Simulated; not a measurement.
Input for the program: R-wB97M-V/def2-TZVPPD on NH3 (SMILES N) with ghost functions. Files ending in .json are basis or fitting sets from the Basis Set Exchange.

Input:
```yaml
crystal:
  periodic: [false, false, false]
  atoms:
    - {symbol: N, position_ang: [-0.08577384, -0.02006318, -0.20176245]}
    - {symbol: H, position_ang: [-0.22693155, 0.47508304, -1.07475436]}
    - {symbol: H, position_ang: [0.39150816, 0.61087367, 0.43176424]}
    - {symbol: H, position_ang: [0.54494491, -0.79115092, -0.38903838]}
basis:
  gaussian:
    orbitals: def2-TZVPPD.json
    ghost_atoms:
      - {symbol: C, position_ang: [-0.60118678, -0.60830454, 3.35712935]}
      - {symbol: C, position_ang: [0.46612827, 0.48276923, 3.34864929]}
      - {symbol: H, position_ang: [-0.93885535, -0.83025184, 2.34396828]}
      - {symbol: H, position_ang: [-1.47170173, -0.30192604, 3.94078288]}
      - {symbol: H, position_ang: [-0.21844541, -1.53139926, 3.79773834]}
      - {symbol: H, position_ang: [1.34493097, 0.17453409, 2.77692765]}
      - {symbol: H, position_ang: [0.80454329, 0.72422433, 4.35839367]}
      - {symbol: H, position_ang: [0.08503690, 1.40434459, 2.90268610]}
hamiltonian:
  xc: {name: wB97M-V}
scf: {lower_state_search: off}
```

Task: What total energy does the run end on?

Result: -56.5532 hartree.

Task: How many basis functions does it have, and what does it roughly cost on one machine?

Result: 264 functions; about 7 core-seconds (a rough figure).
